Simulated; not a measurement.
Worked example: vertical ionisation energy of C3H8O2 (2-methoxyethanol)

The species is C3H8O2 (13 atoms), meant as a singlet with charge 0. As SMILES, `COCCO`. The shape is that of a PBE0-D4/def2-TZVP optimisation. This is a higher conformer, about 14 kJ/mol above the lowest found by a separate search.

Both states at this one shape; open shells run unrestricted unless said. 1 Eh = 27.2114 eV.

| level | program | singlet C3H8O2 (Eh) | doublet [C3H8O2]+ (Eh) |
| --- | --- | --- | --- |
| BLYP/def2-SVP | unnamed code | -269.239508 | -268.909733 |
| BCCD/pcseg-0 (sfX2C), 5 core orbitals frozen | unnamed code | -267.840811 | -267.483982 |

**Question.** Work out the vertical ionisation energy at each level.

**Answer.** 
1. BLYP/def2-SVP: -268.909733 − (-269.239508) = 0.329775 Eh = 8.97 eV.
2. BCCD/pcseg-0 (sfX2C): -267.483982 − (-267.840811) = 0.356829 Eh = 9.71 eV.

No measured value is set beside it here; the levels span 8.97 to 9.71 eV.

Run times: 4 timed runs behind this (inputs of 13 atoms) took 9.3 s to 2.3 min of wall time each, on one thread of AMD EPYC 7R43 (Zen 3) or Arm Neoverse V1. The hosts were shared with other jobs. The program was a development build.
